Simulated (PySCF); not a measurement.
# C$_{4}$H$_{6}$, SMILES `C#CCC` (charge 0, multiplicity 1)

These are PBE-D3(BJ)/def2-TZVP // B3LYP-D3(BJ)/def2-TZVP (PySCF) values and carry that method's errors.

```
Item                            Result
-------------  -----------------------
HOMO                          -6.44 eV
dipole moment                0.179 e·Å
LUMO                           0.05 eV
HOMO–LUMO gap                  6.49 eV
total energy              -155.8096 Ha
cost           roughly 40 core-seconds
```

Bond lengths (Å): C1–C2 1.200, C1–H5 1.062, C2–C3 1.457, C3–C4 1.534, C3–H6 1.094, C3–H7 1.094, C4–H8 1.090, C4–H9 1.090, C4–H10 1.091. Angles (°): C2–C1–H5 179.7, C1–C2–C3 178.7, C2–C3–C4 112.9, C2–C3–H6 109.0, C2–C3–H7 109.0, C4–C3–H6 109.8, C4–C3–H7 109.8, H6–C3–H7 106.2, C3–C4–H8 110.7, C3–C4–H9 110.7, C3–C4–H10 110.3, H8–C4–H9 108.0, H8–C4–H10 108.5, H9–C4–H10 108.5.
Charge 0, spin multiplicity 1.
